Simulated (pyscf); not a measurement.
[O–Ti(OH)(OH)–Cl]• + hydrogen (H₂) -> HO–Ti(OH)(OH)–Cl + H atom (H•), a hydrogen abstraction (doublet surface; H–H broken, H–O formed). Single points on ωB97X-D3(BJ)/def2-SVP structures (PySCF, gas phase). Energies in kcal/mol from the separated reactants.

Small-basis levels: PySCF, no dispersion term, spherical d functions. Open shells are spin-unrestricted. 

Task: Quick HF/STO-3G single points give ΔE‡ = 17.9 kcal/mol and ΔE = +20.5 kcal/mol. What does ωB97M-D3(BJ)/def2-TZVP give, and how far is the quick result from it?

Result: ωB97M-D3(BJ)/def2-TZVP gives ΔE‡ = 3.0 kcal/mol and ΔE = -17.3 kcal/mol. HF/STO-3G lies 14.9 kcal/mol over it in the barrier and 37.8 kcal/mol over it in the reaction energy, so on this step it does not hold to within 3.0 kcal/mol. At HF/STO-3G this geometry lies under one side, so its ΔE‡ may be no barrier of that level. ωB97M-D3(BJ)/def2-TZVP has limits of its own. One saddle was located; it need not be the lowest between these sides. The angle at the transferred H is 155°. Open-shell species with a d-block atom are single-reference here; other states, and whether the spin sits on metal or ligand, were not checked.
